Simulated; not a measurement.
The input, for the program:

```yaml
crystal:
  periodic: [false, false, false]
  atoms:
    - {symbol: B, position_ang: [-0.029714, -1.479064, 0.623047]}
    - {symbol: Si, position_ang: [-0.030547, 0.219590, 1.550372]}
    - {symbol: Ge, position_ang: [0.017417, 0.129885, -0.734085]}
    - {symbol: H, position_ang: [-0.085360, 0.384933, 3.021200]}
basis:
  gaussian: {orbitals: cc-pVDZ}
magnetization: {spin_polarized: false, initial_magnetization: 2}
correlation: {method: sc_nevpt2, electrons: outside_noble_gas}
output: {forces: true}
```

```sh
$ dft run in.yaml --threads 1 --pin off --events-out ev --progress --plain --max-ram 2393MiB
```

Problem. One thing in this input was set wrong on purpose, beside settings that are merely unusual. What is the gravest fault, and what does the program do?

Solution. Method needs an active space. How the run ends: refused.
```
Error: this correlation method needs an active space: name one as the reference
```

The CCSD(T)/cc-pVDZ run behind this (4 atoms in its input) lasted 0.03 s of wall time on one thread of Intel Xeon Platinum 8488C. The host was shared, and the program was a development build.
